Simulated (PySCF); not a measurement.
# C5H9F: a tour of settings, part 2 of 2

PySCF 2.14.0. Atoms count from 0. The steps go on from the part before.

## Step 5: Indirect couplings: KT2/ANO-RCC-VDZP

What the job is given:

```
{"job": {"kind": "j", "xc": "KT2", "basis": "ANO-RCC-VDZP"}, "charge": 0, "multiplicity": 1}
C     -1.937608    -0.231028     0.441964
C     -0.672450     0.615079     0.429403
F     -1.021837     1.926559     0.128639
C      0.331877     0.132411    -0.587012
C      1.287481    -0.959485    -0.211266
C      1.789207     0.437105    -0.405918
H     -1.688008    -1.253573     0.710510
H     -2.648605     0.166736     1.161704
H     -2.398677    -0.223066    -0.542786
H     -0.221178     0.657152     1.429845
H     -0.055216     0.135952    -1.598502
H      1.529831    -1.703411    -0.954236
H      1.240385    -1.350742     0.793897
H      2.083679     1.001827     0.465501
H      2.376705     0.656473    -1.283655
```

Method: KT2/ANO-RCC-VDZP indirect spin-spin coupling, non-relativistic, gas phase.

The program printed:

```text
coarse grid: 12096 points
cycle   1  E = -300.5003216505  dE =  5.705e-01  |g| = 7.003e-01  |ddm| = 5.200e+00
cycle   2  E = -300.3038868453  dE =  1.964e-01  |g| = 1.247e+00  |ddm| = 1.789e+00
cycle   3  E = -300.6057117082  dE = -3.018e-01  |g| = 1.660e-01  |ddm| = 1.170e+00
cycle   4  E = -300.6116657523  dE = -5.954e-03  |g| = 4.412e-02  |ddm| = 1.900e-01
cycle   5  E = -300.6120726932  dE = -4.069e-04  |g| = 8.377e-03  |ddm| = 4.759e-02
cycle   6  E = -300.6120856377  dE = -1.294e-05  |g| = 4.166e-03  |ddm| = 1.150e-02
cycle   7  E = -300.6120899236  dE = -4.286e-06  |g| = 3.640e-04  |ddm| = 4.101e-03
final grid: 115992 points
cycle   8  E = -300.6023717981  dE = -6.948e-05  |g| = 2.507e-02  |ddm| = 7.650e-02
cycle   9  E = -300.6020287427  dE =  3.431e-04  |g| = 4.911e-02  |ddm| = 5.917e-02
cycle  10  E = -300.6024940448  dE = -4.653e-04  |g| = 2.677e-03  |ddm| = 3.956e-02
cycle  11  E = -300.6024957547  dE = -1.710e-06  |g| = 3.822e-04  |ddm| = 2.945e-03
cycle  12  E = -300.6024957904  dE = -3.572e-08  |g| = 9.445e-05  |ddm| = 4.872e-04
cycle  13  E = -300.6024957922  dE = -1.824e-09  |g| = 4.148e-05  |ddm| = 1.327e-04
cycle  14  E = -300.6024957927  dE = -4.378e-10  |g| = 6.355e-06  |ddm| = 4.615e-05
converged SCF energy = -300.6024957927

Indirect spin-spin couplings (Hz)
  i      j    bonds     total        FC       PSO       DSO        SD
  0 C    1 C    1     63.446    64.199    -1.000     0.247         -
  0 C    2 F    2     29.753    31.472    -2.138    -0.057     0.475
  0 C    3 C    2      0.196     0.347    -0.187     0.035         -
  0 C    4 C    3     -0.007     0.011    -0.009    -0.008         -
  0 C    5 C    3      3.471     3.590    -0.047    -0.072         -
  0 C    6 H    1     99.761    97.984     1.065     0.711         -
  0 C    7 H    1    101.128    99.403     1.026     0.699         -
  0 C    8 H    1    104.509   102.806     0.969     0.733         -
  0 C    9 H    2      1.109     1.257    -0.026    -0.122         -
  0 C   10 H    3      2.966     2.947    -0.010     0.028         -
  0 C   11 H    4     -0.168    -0.129     0.123    -0.162         -
  0 C   12 H    4     -0.278    -0.308    -0.004     0.034         -
  0 C   13 H    4     -0.566    -0.486     0.171    -0.251         -
  0 C   14 H    4      0.904     0.996     0.234    -0.326         -
  1 C    2 F    1   -147.830  -186.810    18.547     0.914    19.519
  1 C    3 C    1     74.060    75.087    -1.342     0.315         -
  1 C    4 C    2     -0.894    -0.768    -0.150     0.024         -
  1 C    5 C    2     -2.635    -2.457    -0.195     0.017         -
  1 C    6 H    2      0.265     0.175     0.065     0.026         -
  1 C    7 H    2     -6.229    -6.112    -0.089    -0.028         -
  1 C    8 H    2     -8.232    -8.151    -0.076    -0.005         -
  1 C    9 H    1    129.753   128.841    -0.380     1.292         -
  1 C   10 H    2     -1.486    -1.355    -0.138     0.007         -
  1 C   11 H    3      4.853     4.945     0.229    -0.320         -
  1 C   12 H    3      6.495     6.362    -0.073     0.206         -
  1 C   13 H    3      7.702     7.741    -0.208     0.169         -
  1 C   14 H    3      2.914     3.049     0.208    -0.343         -
  2 F    3 C    2     29.671    30.780    -1.581     0.088     0.385
  2 F    4 C    3      8.881    11.177    -2.167    -0.318     0.189
  2 F    5 C    3      0.249     0.406    -0.057    -0.064    -0.036
  2 F    6 H    3     60.455    62.459     0.201    -2.030    -0.174
  2 F    7 H    3      5.112     4.081     1.709    -0.147    -0.530
  2 F    8 H    3      9.592     8.661     1.619    -0.197    -0.491
  2 F    9 H    2     64.121    59.495     9.154    -0.700    -3.828
  2 F   10 H    3      5.576     4.325     1.716    -0.096    -0.370
  2 F   11 H    4      6.218     6.475     0.772    -1.389     0.359
  2 F   12 H    4     -4.155    -3.351     0.506    -1.094    -0.217
  2 F   13 H    4      0.200    -0.386     0.878     0.039    -0.332
  2 F   14 H    4      0.668     0.849     0.746    -0.745    -0.182
  3 C    4 C    1     35.951    36.402    -0.677     0.225         -
  3 C    5 C    1     36.902    37.434    -0.757     0.225         -
  3 C    6 H    3      0.358     0.349    -0.108     0.117         -
  3 C    7 H    3     11.606    11.751     0.242    -0.386         -
  3 C    8 H    3      4.748     4.720    -0.115     0.144         -
  3 C    9 H    2     -1.938    -1.866    -0.095     0.024         -
  3 C   10 H    1    145.542   143.764     0.612     1.166         -
  3 C   11 H    2     -2.114    -2.184     0.316    -0.246         -
  3 C   12 H    2     -3.307    -3.429     0.347    -0.225         -
  3 C   13 H    2     -3.444    -3.530     0.309    -0.222         -
  3 C   14 H    2     -2.198    -2.255     0.300    -0.244         -
  4 C    5 C    1     38.329    38.814    -0.668     0.183         -
  4 C    6 H    4      0.924     0.880    -0.146     0.190         -
  4 C    8 H    4     -0.175    -0.130     0.093    -0.138         -
  4 C    9 H    3      1.401     1.274     0.035     0.092         -
  4 C   10 H    2     -1.230    -1.261     0.305    -0.274         -
  4 C   11 H    1    128.846   127.195     0.829     0.821         -
  4 C   12 H    1    130.060   128.369     0.826     0.864         -
  4 C   13 H    2     -2.577    -2.609     0.365    -0.333         -
  4 C   14 H    2     -2.280    -2.301     0.379    -0.358         -
  5 C    7 H    4      1.760     1.859     0.235    -0.333         -
  5 C    8 H    4     -0.400    -0.294     0.175    -0.282         -
  5 C    9 H    3      3.613     3.487     0.012     0.113         -
  5 C   10 H    2     -0.151    -0.169     0.284    -0.266         -
  5 C   11 H    2     -2.506    -2.540     0.392    -0.358         -
  5 C   12 H    2     -2.683    -2.715     0.364    -0.332         -
  5 C   13 H    1    130.382   128.746     0.774     0.863         -
  5 C   14 H    1    127.804   126.159     0.824     0.821         -
  6 H    7 H    2    -20.628   -20.250     2.248    -2.626         -
  6 H    8 H    2    -21.085   -20.739     2.169    -2.515         -
  6 H    9 H    3      0.876     0.841     0.302    -0.266         -
  6 H   10 H    4     -0.330    -0.233     0.381    -0.478         -
  6 H   13 H    5     -0.240    -0.047     0.610    -0.803         -
  7 H    8 H    2    -19.811   -19.488     2.163    -2.487         -
  7 H    9 H    3      3.842     3.815     0.237    -0.210         -
  7 H   10 H    4     -1.226    -0.837     1.150    -1.540         -
  7 H   11 H    5     -0.355    -0.046     0.942    -1.251         -
  7 H   12 H    5     -0.153    -0.002     0.502    -0.654         -
  7 H   13 H    5     -0.530    -0.302     0.712    -0.940         -
  8 H    9 H    3     13.146    13.987     1.930    -2.771         -
  8 H   10 H    4     -0.412    -0.854    -1.004     1.446         -
  8 H   12 H    5     -0.156     0.047     0.631    -0.834         -
  8 H   13 H    5     -0.330    -0.009     0.935    -1.256         -
  8 H   14 H    5     -0.290    -0.063     0.715    -0.943         -
  9 H   10 H    3      9.476    10.335     1.892    -2.751         -
  9 H   11 H    4     -1.198    -0.834     1.198    -1.563         -
  9 H   12 H    4     -0.294    -0.829    -1.066     1.601         -
  9 H   13 H    4     -0.373    -0.925    -1.198     1.750         -
  9 H   14 H    4     -1.100    -0.724     1.161    -1.537         -
 10 H   11 H    3      9.494     9.419     0.254    -0.178         -
 10 H   12 H    3      4.492     5.193     1.972    -2.673         -
 10 H   13 H    3      4.192     4.898     1.955    -2.661         -
 10 H   14 H    3      8.067     7.984     0.236    -0.153         -
 11 H   12 H    2    -12.999   -12.494     2.431    -2.936         -
 11 H   13 H    3      5.757     6.487     2.060    -2.791         -
 11 H   14 H    3      9.638     9.633     0.470    -0.465         -
 12 H   13 H    3     10.364    10.315     0.352    -0.304         -
 12 H   14 H    3      5.793     6.528     2.055    -2.790         -
 13 H   14 H    2    -13.214   -12.704     2.428    -2.939         -
```

It took 46 s on 1 thread of Intel Xeon Platinum 8488C, shared host; peak memory 0.66 GiB.

The basis is not made for couplings: without tight functions at the nuclei these values are rough.

Couplings of 1 Hz or more, nine at most for each number of bonds, with means over like pairs (isotopes 13C, 19F, 1H):

| pair | bonds | J (Hz) | Fermi contact (Hz) | dihedral (°) |
| --- | --- | --- | --- | --- |
| C1–F2 | 1 | -147.8 | -186.8 | – |
| C3–H10 | 1 | 145.5 | 143.8 | – |
| C5–H13 | 1 | 130.4 | 128.7 | – |
| C4–H12 | 1 | 130.1 | 128.4 | – |
| C1–H9 | 1 | 129.8 | 128.8 | – |
| C4–H11 | 1 | 128.8 | 127.2 | – |
| C5–H14 | 1 | 127.8 | 126.2 | – |
| C0–H6 | 1 | 101.8 | 100.1 | – |
| C1–C3 | 1 | 74.1 | 75.1 | – |
| F2–H9 | 2 | 64.1 | 59.5 | – |
| C0–F2 | 2 | 29.8 | 31.5 | – |
| F2–C3 | 2 | 29.7 | 30.8 | – |
| H6–H7 | 2 | -20.5 | -20.2 | – |
| H13–H14 | 2 | -13.2 | -12.7 | – |
| H11–H12 | 2 | -13.0 | -12.5 | – |
| C1–H6 | 2 | -4.7 | -4.7 | – |
| C3–H13 | 2 | -3.4 | -3.5 | – |
| C3–H12 | 2 | -3.3 | -3.4 | – |
| F2–H6 | 3 | 25.1 | 25.1 | – |
| H12–H13 | 3 | 10.4 | 10.3 | 0 |
| H11–H14 | 3 | 9.6 | 9.6 | 0 |
| H10–H11 | 3 | 9.5 | 9.4 | -1 |
| H9–H10 | 3 | 9.5 | 10.3 | -176 |
| F2–C4 | 3 | 8.9 | 11.2 | 154 |
| H10–H14 | 3 | 8.1 | 8.0 | 1 |
| C1–H13 | 3 | 7.7 | 7.7 | 0 |
| C1–H12 | 3 | 6.5 | 6.4 | -2 |
| F2–H11 | 4 | 6.2 | 6.5 | – |
| F2–H12 | 4 | -4.2 | -3.4 | – |
| H9–H11 | 4 | -1.2 | -0.8 | – |
| H9–H14 | 4 | -1.1 | -0.7 | – |

The spin-dipole term was solved for some atoms only; pairs without it lack that part.

## Step 6: NMR shieldings: OLYP/pcseg-1

Same as in step 5 but for these lines:

```diff
@@ -1,2 +1,2 @@
-{"job": {"kind": "j", "xc": "KT2", "basis": "ANO-RCC-VDZP"}, "charge": 0, "multiplicity": 1}
+{"job": {"kind": "nmr", "xc": "OLYP", "basis": "pcseg-1", "pop": false, "scf": {"guess": "1e", "max_cycle": 60}}, "charge": 0, "multiplicity": 1}
 C     -1.937608    -0.231028     0.441964
```

Level: GIAO OLYP/pcseg-1 NMR shielding, non-relativistic, gas phase.

The program printed:

```text
final grid: 115992 points
cycle   1  E = -202.7964158547  dE =  4.257e+01  |g| = 9.784e+00  |ddm| = 7.835e+01
cycle   2  E = -240.2101720335  dE = -3.741e+01  |g| = 1.033e+01  |ddm| = 7.851e+01
cycle   3  E = -276.9476067491  dE = -3.674e+01  |g| = 5.898e+00  |ddm| = 1.676e+01
cycle   4  E = -277.4858325465  dE = -5.382e-01  |g| = 6.071e+00  |ddm| = 1.686e+01
cycle   5  E = -282.1146430147  dE = -4.629e+00  |g| = 5.069e+00  |ddm| = 2.367e+01
cycle   6  E = -295.1708645918  dE = -1.306e+01  |g| = 1.263e+00  |ddm| = 1.929e+01
cycle   7  E = -295.3596047082  dE = -1.887e-01  |g| = 1.016e+00  |ddm| = 2.537e+00
cycle   8  E = -295.5704757729  dE = -2.109e-01  |g| = 2.747e-01  |ddm| = 1.054e+00
cycle   9  E = -295.5834213970  dE = -1.295e-02  |g| = 1.241e-01  |ddm| = 3.511e-01
cycle  10  E = -295.5862470618  dE = -2.826e-03  |g| = 3.967e-02  |ddm| = 1.329e-01
cycle  11  E = -295.5865221431  dE = -2.751e-04  |g| = 1.903e-02  |ddm| = 4.881e-02
cycle  12  E = -295.5866146079  dE = -9.246e-05  |g| = 5.081e-03  |ddm| = 2.590e-02
cycle  13  E = -295.5866211680  dE = -6.560e-06  |g| = 1.765e-03  |ddm| = 9.863e-03
cycle  14  E = -295.5866219937  dE = -8.256e-07  |g| = 4.423e-04  |ddm| = 3.251e-03
cycle  15  E = -295.5866220416  dE = -4.797e-08  |g| = 1.304e-04  |ddm| = 6.001e-04
cycle  16  E = -295.5866220455  dE = -3.835e-09  |g| = 5.654e-05  |ddm| = 1.685e-04
cycle  17  E = -295.5866220461  dE = -6.272e-10  |g| = 2.091e-05  |ddm| = 7.642e-05
converged SCF energy = -295.5866220461

GIAO shielding tensors (ppm)
atom      isotropic    diamagn.    paramagn.     s11        s22        s33       span
  0 C      166.594     247.383     -80.789    150.086    159.426    190.270     40.183
  1 C       88.306     240.665    -152.359     51.027     79.738    134.153     83.126
  2 F      357.916     473.812    -115.896    340.786    355.962    376.999     36.213
  3 C      168.337     247.647     -79.310    136.033    153.463    215.514     79.480
  4 C      185.570     250.808     -65.238    159.105    184.008    213.598     54.493
  5 C      182.370     251.912     -69.543    152.886    179.708    214.515     61.629
  6 H       30.587      30.519       0.068     25.908     30.179     35.675      9.767
  7 H       30.266      28.617       1.649     26.607     27.672     36.519      9.912
  8 H       30.351      29.996       0.355     27.392     28.977     34.683      7.290
  9 H       28.015      31.429      -3.414     25.978     28.565     29.503      3.525
 10 H       31.011      32.649      -1.638     25.469     29.382     38.182     12.713
 11 H       31.374      30.840       0.534     26.149     27.232     40.740     14.591
 12 H       31.872      31.818       0.054     26.735     29.268     39.612     12.877
 13 H       31.415      31.567      -0.151     26.138     28.736     39.372     13.234
 14 H       31.224      30.615       0.609     25.653     27.273     40.746     15.093
```

It took 19 s on 1 thread of Intel Xeon Platinum 8488C, shared host; peak memory 0.77 GiB.

Despite a poor start guess, the SCF converged in 17 cycles.

The references, computed at this level on geometries of the same kind, shield at (ppm): 1H TMS 31.90, 13C TMS 191.8, 19F CFCl3 156.8. Their shielding less the atom's gives the shift. The references are single molecules in the gas phase, so shifts against H2O, NH3, PH3, H3PO4 or CFCl3 are not on the usual liquid scales and can be off by tens of ppm. Atoms listed in one row are averaged.

| atoms | environment | σ (ppm) | δ (ppm) |
| --- | --- | --- | --- |
| C1 | sp3 CH bonded to F | 88.3 | 103.5 |
| C0 | methyl carbon | 166.6 | 25.2 |
| C3 | three-membered-ring carbon | 168.3 | 23.5 |
| C5 | three-membered-ring carbon | 182.4 | 9.5 |
| C4 | three-membered-ring carbon | 185.6 | 6.3 |
| H9 | hydrogen on an sp3 CH bonded to F | 28.02 | 3.89 |
| H6, H7, H8 | hydrogen on a methyl carbon | 30.40 | 1.50 |
| H10 | hydrogen on a three-membered-ring carbon | 31.01 | 0.89 |
| H14 | hydrogen on a three-membered-ring carbon | 31.22 | 0.68 |
| H11 | hydrogen on a three-membered-ring carbon | 31.37 | 0.53 |
| H13 | hydrogen on a three-membered-ring carbon | 31.42 | 0.49 |
| H12 | hydrogen on a three-membered-ring carbon | 31.87 | 0.03 |
| F2 | fluorine on an sp3 carbon | 357.9 | -201.1 |

Ring of atoms C3, C4, C5: NICS(0) -42.5, NICS(1) -8.4, NICS(1)zz -21.7 ppm (means of both faces).

In rings of three or four atoms NICS is ruled by the nearby σ bonds, so it says little on aromaticity.

## Step 7: Results

The summary covers parts 1 to 2.

| quantity | value |
| --- | --- |
| lowest singlet (CAM-B3LYP/Sadlej pVTZ) | 7.68 eV (161 nm), f = 0.002 |
| brightest single state of those computed | state 2, 7.82 eV, f = 0.005 |
| lowest triplet | 7.58 eV |
| largest coupling of the table (KT2/ANO-RCC-VDZP) | 1J(C,F) C1–F2, -147.8 Hz |
| 13C shifts against TMS (OLYP/pcseg-1) | 103.5, 25.2, 23.5, 9.5, 6.3 ppm |
| 1H shifts against TMS (OLYP/pcseg-1, means over atoms taken as alike) | 3.89, 1.50, 0.89, 0.68, 0.53, 0.49, 0.03 ppm |
| 19F shifts against CFCl3 (OLYP/pcseg-1) | -201.1 ppm |
| property runs in this session | 5, of which 1 failed and 1 gave unsound results |

What this shows: Single values in the summary come from the first run of each kind that ended normally (CAM-B3LYP/Sadlej pVTZ; KT2/ANO-RCC-VDZP; OLYP/pcseg-1), which need not be the best level. The first singlet state (HOMO→LUMO 0.68, HOMO→LUMO+1 0.17) lies at 7.68 eV and is weak; of the 3 states computed, the strongest absorption comes from state 2 at 7.82 eV. The lowest triplet lies 0.10 eV below the lowest singlet (triplets in Tamm-Dancoff, singlets in full TDDFT). Of the pairs tabulated at KT2/ANO-RCC-VDZP, C1–F2 couples most strongly (-147.8 Hz; Fermi contact -186.8 Hz). Couplings across rotatable bonds belong to this one conformer; where others are populated, the observed values are averages. Couplings from bases without tight functions are rough.
